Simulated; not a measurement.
Ideal-gas functions of C2HFS, SMILES `FC#CS` at 800 K and 1 bar, from a frequency run at PBE0-D4/def2-TZVP.

Molar mass 76.09 g/mol, point group Cs (symmetry number 1), electronic degeneracy 1, moments of inertia 1.75, 226.836, 228.586 u Å². Harmonic wavenumbers (cm⁻¹, unscaled): 193, 224, 343, 438, 588, 977, 1242, 2415, 2679.

Use S(trans) = R[1.5 ln M + 2.5 ln T − 1.1517]; rotational temperatures θ = 24.2544 K / I; S(rot) = R[ln(√π/σ · √(T³/θAθBθC)) + 1.5]; for each mode x = 1.438777 ν̃/T, S = R[x/(eˣ − 1) − ln(1 − e⁻ˣ)] and H = RT x/(eˣ − 1); 1 cm⁻¹ = 0.0119627 kJ/mol; R = 8.31446 J/(mol·K).

Question: By hand: the entropy, in J/(mol·K).

Answer: Translation 183.4. Rotation: θ = 13.8597, 0.1069, 0.1061 K, giving 108.3. Vibration, mode by mode: 17.15, 15.93, 12.46, 10.51, 8.23, 4.62, 3.17, 0.58, 0.39, in all 73.1. Electronic 0.0. Sum 364.8 J/(mol·K).

Question: By hand: H − E and G − E in kJ/mol, counted from the electronic energy.

Answer: Zero-point energy ½ × 9099 × 0.0119627 = 54.4; thermal vibration 28.8; translation, rotation and pV give 4 RT = 26.6. H − E = 109.8 kJ/mol, and G − E = 109.8 − 800 × 364.8/1000 = -182.0 kJ/mol.

Vibration gives 20 % of the entropy. The sum counts one conformer and one mirror image; others add a mixing term.

Wall times of runs on this molecule (5 atoms): PBE0-D4/def2-TZVP relaxation, 11 s; PBE0-D4/def2-TZVP vibrational analysis, 33 s. They ran on 2 threads of Arm Neoverse V2. The hosts were shared, so the times are rough. The program was a development build.
